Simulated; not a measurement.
Born–Oppenheimer molecular dynamics of AlH5O (7 atoms, charge 0, multiplicity 1). It goes on from the last frame of an earlier run, with new velocities.

The calculation used RKS PBE/def2-SVP.

```yaml
ensemble: NVE (velocity Verlet)
time_step: 1 fs
steps_asked: 166
starting_velocities_drawn_for: 300 K
seed: 595430
```

Frames 5 fs apart, positions in Å, forces in eV/Å.

Velocities at 100 fs (Å/ps):

```
O 0.95 -3.58 -0.22
Al -1.15 3.00 0.72
H 5.76 2.09 -5.85
H -5.42 -17.79 8.53
H 4.62 -5.32 -0.66
H 18.17 9.22 -5.17
H -7.54 -11.70 -12.54
```

```xyz
7
Properties=species:S:1:pos:R:3:forces:R:3 time_fs=100 energy_less_start_eV=0.099 T=149
O -0.139 -1.231 -0.149 0.50 0.10 0.01
Al 0.137 0.908 -0.148 0.59 -0.36 -0.36
H -1.036 -1.428 0.131 -1.05 -0.02 0.04
H 0.373 -1.840 0.423 0.40 0.36 -0.14
H 0.430 1.273 -1.718 -0.40 -0.08 0.26
H -1.290 1.229 0.578 0.25 -0.06 -0.09
H 1.584 0.820 0.589 -0.28 0.07 0.29
7
Properties=species:S:1:pos:R:3:forces:R:3 time_fs=105 energy_less_start_eV=0.130 T=102
O -0.131 -1.250 -0.148 -1.65 0.37 -0.01
Al 0.134 0.921 -0.147 0.94 -0.75 -0.66
H -1.089 -1.417 0.096 1.02 0.10 -0.33
H 0.365 -1.857 0.423 0.38 0.02 0.24
H 0.406 1.240 -1.698 -0.32 0.03 -0.09
H -1.208 1.275 0.560 -0.60 0.12 0.34
H 1.536 0.772 0.574 0.24 0.11 0.52
7
Properties=species:S:1:pos:R:3:forces:R:3 time_fs=110 energy_less_start_eV=0.079 T=181
O -0.136 -1.264 -0.147 1.31 0.67 -0.27
Al 0.139 0.927 -0.151 0.37 -0.72 0.28
H -1.063 -1.411 0.025 -1.02 -0.55 0.42
H 0.416 -1.831 0.444 -0.53 0.45 -0.22
H 0.307 1.213 -1.699 -0.10 0.08 -0.30
H -1.232 1.340 0.604 0.05 -0.10 -0.02
H 1.524 0.752 0.668 -0.08 0.17 0.11
7
Properties=species:S:1:pos:R:3:forces:R:3 time_fs=115 energy_less_start_eV=0.072 T=192
O -0.138 -1.267 -0.152 -1.21 0.89 -0.60
Al 0.148 0.927 -0.153 -0.22 -0.48 0.42
H -1.092 -1.494 0.013 0.89 0.01 0.01
H 0.408 -1.758 0.471 0.23 -0.29 0.55
H 0.183 1.203 -1.753 0.10 -0.03 0.25
H -1.251 1.383 0.646 0.50 -0.25 -0.30
H 1.497 0.770 0.788 -0.29 0.14 -0.34
7
Properties=species:S:1:pos:R:3:forces:R:3 time_fs=120 energy_less_start_eV=0.068 T=196
O -0.145 -1.259 -0.161 0.50 -0.01 0.61
Al 0.155 0.923 -0.151 -0.47 -0.46 -0.15
H -1.039 -1.603 0.020 -0.28 0.15 -0.14
H 0.394 -1.691 0.549 -0.13 0.40 -0.47
H 0.083 1.188 -1.758 0.30 -0.05 0.29
H -1.172 1.375 0.630 -0.17 -0.02 0.07
H 1.415 0.820 0.840 0.25 -0.01 -0.21
7
Properties=species:S:1:pos:R:3:forces:R:3 time_fs=125 energy_less_start_eV=0.110 T=131
O -0.150 -1.249 -0.166 0.20 0.32 0.12
Al 0.158 0.915 -0.151 -0.54 -0.50 -0.03
H -1.017 -1.666 -0.005 -0.23 0.22 -0.14
H 0.387 -1.570 0.580 0.27 -0.08 0.13
H 0.051 1.164 -1.708 0.34 0.05 -0.32
H -1.130 1.362 0.628 -0.57 0.13 0.31
H 1.390 0.869 0.842 0.54 -0.14 -0.06
7
Properties=species:S:1:pos:R:3:forces:R:3 time_fs=130 energy_less_start_eV=0.082 T=175
O -0.150 -1.235 -0.166 -0.10 0.27 0.11
Al 0.155 0.902 -0.150 -0.79 -0.12 0.50
H -1.032 -1.679 -0.061 0.68 0.45 0.11
H 0.410 -1.460 0.606 -0.26 -0.34 0.00
H 0.096 1.151 -1.719 0.24 0.07 -0.17
H -1.195 1.369 0.682 0.30 -0.15 -0.20
H 1.473 0.887 0.819 -0.08 -0.19 -0.35
7
Properties=species:S:1:pos:R:3:forces:R:3 time_fs=135 energy_less_start_eV=0.055 T=218
O -0.146 -1.214 -0.166 1.64 0.98 0.16
Al 0.146 0.888 -0.146 -0.37 0.07 -0.16
H -0.998 -1.636 -0.086 -1.07 -0.42 0.25
H 0.385 -1.421 0.635 -0.28 -0.31 -0.17
H 0.197 1.152 -1.762 0.02 0.01 0.40
H -1.206 1.346 0.698 0.40 -0.16 -0.26
H 1.547 0.861 0.724 -0.33 -0.17 -0.21
7
Properties=species:S:1:pos:R:3:forces:R:3 time_fs=140 energy_less_start_eV=0.036 T=248
O -0.131 -1.183 -0.164 -1.15 -0.50 0.24
Al 0.135 0.875 -0.143 0.44 -0.17 -0.81
H -1.041 -1.602 -0.073 0.99 0.68 -0.26
H 0.320 -1.460 0.654 0.28 -0.16 0.16
H 0.300 1.158 -1.728 -0.22 0.06 0.10
H -1.144 1.293 0.665 -0.45 0.17 0.27
H 1.556 0.797 0.585 0.10 -0.08 0.31
7
Properties=species:S:1:pos:R:3:forces:R:3 time_fs=145 energy_less_start_eV=0.062 T=208
O -0.120 -1.157 -0.156 0.95 -0.18 0.62
Al 0.126 0.860 -0.147 0.61 -0.10 -0.16
H -1.017 -1.485 -0.104 -1.16 -0.29 -0.17
H 0.292 -1.523 0.664 0.08 0.25 -0.45
H 0.353 1.180 -1.677 -0.32 0.16 -0.43
H -1.165 1.272 0.682 -0.23 0.11 0.14
H 1.580 0.714 0.512 0.07 0.05 0.45
7
Properties=species:S:1:pos:R:3:forces:R:3 time_fs=150 energy_less_start_eV=0.084 T=173
O -0.108 -1.134 -0.144 -1.37 -0.21 -0.65
Al 0.123 0.844 -0.152 0.59 0.32 0.27
H -1.076 -1.379 -0.173 0.97 -0.05 0.19
H 0.300 -1.558 0.627 0.05 -0.16 0.33
H 0.329 1.234 -1.704 -0.34 0.01 0.04
H -1.234 1.273 0.724 0.50 -0.14 -0.35
H 1.611 0.644 0.538 -0.39 0.23 0.17
7
Properties=species:S:1:pos:R:3:forces:R:3 time_fs=155 energy_less_start_eV=0.067 T=196
O -0.106 -1.115 -0.136 0.09 -0.28 -0.38
Al 0.126 0.832 -0.155 0.67 0.62 0.00
H -1.052 -1.313 -0.211 -0.31 -0.53 0.22
H 0.299 -1.599 0.614 -0.26 0.12 -0.09
H 0.228 1.290 -1.728 -0.16 -0.18 0.35
H -1.204 1.249 0.698 0.16 -0.04 -0.13
H 1.562 0.627 0.608 -0.19 0.29 0.03
```

Of the whole run (166 fs, mean temperature of the second half 193 K): The conserved energy stayed within 0.44 meV per atom of its start (net change 0.33 meV per atom), so the integration is sound. A run of 0.17 ps of so small a system gives no equilibrium averages.

Run time: 2.7 min on 1 thread of Arm Neoverse V2 (shared host), peak memory 0.091 GiB.
